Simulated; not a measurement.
Input file:

```yaml
crystal:
  periodic: [false, false, false]
  atoms:
    - {symbol: C, position_ang: [0.000002, -0.349884, 1.313129]}
    - {symbol: Al, position_ang: [0.000046, -0.060167, -0.613775]}
    - {symbol: S, position_ang: [0.000007, -0.156036, -2.627785]}
    - {symbol: H, position_ang: [-0.000055, 0.566088, 1.928432]}
basis:
  gaussian: {orbitals: 6-31G}
total_charge: 1
magnetization: {spin_polarized: false, initial_magnetization: 1}
correlation: {active_space: {window: {electrons: 5, orbitals: 8}}}
```

```sh
$ dft run in.yaml --threads 1 --pin off --events-out ev --progress --plain --max-ram 2393MiB
```

Log:

```
437 factors; integrals over basis functions are off by at most 2.8e-4 eV
mean field evaluation 1: about -18425.6211 eV, gradient 3.4e1 eV
mean field evaluation 2: about -18425.6256 eV, gradient 3.4e1 eV
mean field evaluation 4: about -18430.0402 eV, gradient 2.1e1 eV
mean field evaluation 8: about -18432.4310 eV, gradient 3.4e-1 eV
mean field evaluation 16: about -18432.4315 eV, gradient 4.3e-3 eV
mean field evaluation 32: about -18432.5254 eV, gradient 4.9e-1 eV
mean field evaluation 64: about -18431.9329 eV, gradient 2.6e-4 eV
mean field evaluation 96: about -18430.7895 eV, gradient 1.5e0 eV
mean field evaluation 128: about -18432.4315 eV, gradient 4.1e-3 eV
mean field -18432.53351966 eV, -677.3831128274 hartree, gradient 8.1e-7 eV, S^2 0.750000; 11 other end points of the search recorded, 0 dependent functions left out
reference -18432.53351966 eV, -677.3831128274 hartree; 18, 17 occupied and 19, 20 virtual orbitals, 437 factors
state -18435.15650089 eV, -677.4795056098 hartree
Total energy: -18435.15650089 eV, -677.4795056098 hartree
```

Ran on 1 thread of Arm Neoverse V1, shared host: 13 s wall, 0.11 GiB peak host memory.
